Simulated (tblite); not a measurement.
Input of a run (GFN2-xTB geometry optimisation, gas phase (tblite 0.8.0)), started from a force field or distance geometry:
```
{"job": {"kind": "relax", "xc": "GFN2-xTB", "basis": "xTB"}, "charge": 0, "multiplicity": 2}
C      2.360100    -0.033400    -0.440100
C      1.427000     0.680600     0.219400
C      0.023500     0.405200     0.264800
N     -0.842600     1.391300     0.964900
C     -0.606900    -0.804600    -0.384400
N     -2.051700    -0.881800    -0.121800
H      2.106900    -0.893700    -1.047000
H      3.404100     0.261100    -0.388600
H      1.771600     1.529800     0.812600
H     -0.630000     2.337000     0.697100
H     -1.815200     1.208200     0.692600
H     -0.462400    -0.756300    -1.474300
H     -0.131600    -1.714300    -0.011200
H     -2.150700    -0.984600     0.888600
H     -2.406500    -1.736400    -0.521600
```

Output (eV, eV/Å):
```
step      E/eV     max force
  0    -513.96325    2.888
  1    -514.11488    1.141
  2    -514.15986    0.720
  3    -514.19267    0.572
  4    -514.21726    0.380
  5    -514.23255    0.239
  6    -514.24020    0.188
  7    -514.24572    0.170
  8    -514.24959    0.184
  9    -514.25318    0.177
 10    -514.25739    0.153
 11    -514.26262    0.164
 12    -514.26813    0.220
 13    -514.27270    0.177
 14    -514.27628    0.128
 15    -514.27960    0.153
 16    -514.28272    0.169
 17    -514.28530    0.153
 18    -514.28743    0.114
 19    -514.28896    0.074
 20    -514.28981    0.057
 21    -514.29026    0.046
 22    -514.29059    0.050
 23    -514.29093    0.053
 24    -514.29125    0.049
 25    -514.29152    0.047
 26    -514.29183    0.057
 27    -514.29232    0.080
 28    -514.29297    0.080
 29    -514.29359    0.067
 30    -514.29401    0.052
 31    -514.29429    0.042
 32    -514.29454    0.044
 33    -514.29476    0.039
 34    -514.29490    0.033
 35    -514.29502    0.031
 36    -514.29515    0.034
 37    -514.29528    0.029
 38    -514.29536    0.018
 39    -514.29541    0.016
 40    -514.29545    0.019
 41    -514.29550    0.023
 42    -514.29555    0.019
 43    -514.29558    0.010
 44    -514.29560    0.010
```

**Question.** Summarise the run.

**Answer.** The energy falls by 0.332 eV over 44 L-BFGS steps, the largest force on an atom goes from 2.89 to 0.010 eV/Å, and the atoms move by 0.136 Å rms after alignment. The bond that changes most is C3–N4 (ends: carbon bonded to 2 C and N; nitrogen bonded to C and 2 H), which shortens by 0.107 Å. Bonds longer at the end by more than 0.005 Å: 3 of 14; shorter: 8. Among the angles that change most is H10–N4–H11, from 107.3° to 115.6°. Among the dihedrals that turn most is C5–C3–N4–H10, from -132° to -160°. The energy never rose by more than 1e-5 eV on the way. The first step brought 46 % of the lowering.

**Question.** What are the final bond lengths?

**Answer.** C1=C2 1.366 Å, C2–C3 1.389 Å, C3–N4 1.381 Å, C3–C5 1.504 Å, C5–N6 1.458 Å, C1–H7 1.074 Å, C1–H8 1.074 Å, C2–H9 1.084 Å, N4–H10 1.008 Å, N4–H11 1.010 Å, C5–H12 1.098 Å, C5–H13 1.104 Å, N6–H14 1.016 Å, N6–H15 1.014 Å. Numbering counts from 1 in the input's order; the species is `C=C[C](N)CN` [radical].

Its GFN2-xTB frequencies are all real (lowest 81 cm⁻¹).

One conformer stands for the species.

The numbers are calculated, not measured.

Wall-clock times with 15 atoms in the input: GFN2-xTB geometry optimisation, 0.2 s; GFN2-xTB harmonic vibrations run, 0.33 s. They ran on one thread of Arm Neoverse V1. The times give a sense of scale, and aren't a controlled comparison. The hosts were shared, so the times are rough.
